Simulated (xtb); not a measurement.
C2H6O, charge -1, doublet, at the geometry of the source list (a state made from the parent by changing its charge; the spin is typed, not shown lowest). The molecule is dimethyl ether, which doesn't bind an extra electron in the gas phase. GFN2-xTB's small basis holds the electron on the molecule in a level of positive energy, so the results don't describe a stable anion.

Input for xtb:
```
$ xtb mol.xyz --gfn 2 --chrg -1 --uhf 1 --etemp 3000 --json

# file mol.xyz
9

C      1.16640000     0.05490000    -0.08030000
O     -0.03540000     0.25290000    -0.77830000
C     -1.17010000    -0.02840000    -0.00110000
H      1.26910000    -0.98730000     0.24800000
H      1.22750000     0.70680000     0.80050000
H      1.97150000     0.29950000    -0.76960000
H     -1.17600000    -1.07450000     0.33100000
H     -2.03540000     0.15660000    -0.63370000
H     -1.21760000     0.61960000     0.88340000
```

Q: What does this run give for the total energy (a free energy at this electronic temperature), partial charges in atom order?

A: 
```
Quantity                                                                                                                                      Value
-----------------------------------------------------------  --------------------------------------------------------------------------------------
total energy (a free energy at this electronic temperature)                                                                             -11.2039 Eh
partial charges in atom order                                C1 0.05, O2 -0.54, C3 0.05, H4 -0.10, H5 -0.10, H6 -0.08, H7 -0.10, H8 -0.08, H9 -0.10
```
